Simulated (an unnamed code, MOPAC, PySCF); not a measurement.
Pair of molecules: HCl (SMILES Cl) (first 2 atoms) with H2S (SMILES S); geometry from B3LYP-D3(BJ)/def2-TZVP, rigid monomers moved along the line of their centres of mass till H2···S3 is 2.75 Å.
(charge 0, multiplicity 1):
```xyz
5

Cl    -0.235     0.316    -0.702
H     -0.512     0.486     0.557
S     -0.966     0.639     3.260
H      0.328     0.404     3.535
H     -1.281    -0.666     3.323
```

Interaction energies are E(AB) − E(A) − E(B) at the monomers' geometry in the complex; basis-set methods are counterpoise corrected. Rows marked so take none.

Frozen-core correlation. CBS: X⁻³ extrapolation of the correlation energy, Hartree–Fock from the larger set. Rows in 6-31G* carry no dispersion term and start afresh at each structure (6-31G* with six Cartesian d functions). The state that AM1, PM7 reach isn't checked; PM7 holds dispersion and hydrogen-bond terms.

Codes used: unnamed code (Gaussian basis) for Hartree–Fock, density functionals and correlated methods; MOPAC for AM1, PM7 (differences of heats of formation); PySCF for 6-31G* rows.

```tsv
level	interaction energy (kcal/mol)
AM1	-2.10
PM7	-1.69
PBE/def2-TZVPPD	-3.38
M06-2X/6-31G* (no counterpoise)	-3.50
MP2/aug-cc-pV(T+d)Z	-3.26
MP2/aug-cc-pV(Q+d)Z	-3.35
SCS-MP2/aug-cc-pV(D+d)Z	-2.61
CCSD/aug-cc-pV(T+d)Z	…
MP2/CBS(aug-cc-pV(T+d)Z, aug-cc-pV(Q+d)Z) + ΔCCSD(T)/aug-cc-pV(T+d)Z	…
```

Task: Fill in the missing entries.

Result: 
- CCSD/aug-cc-pV(T+d)Z, interaction energy (kcal/mol): -2.68
- MP2/CBS(aug-cc-pV(T+d)Z, aug-cc-pV(Q+d)Z) + ΔCCSD(T)/aug-cc-pV(T+d)Z, interaction energy (kcal/mol): -3.13

The unnamed code is an electronic-structure program.
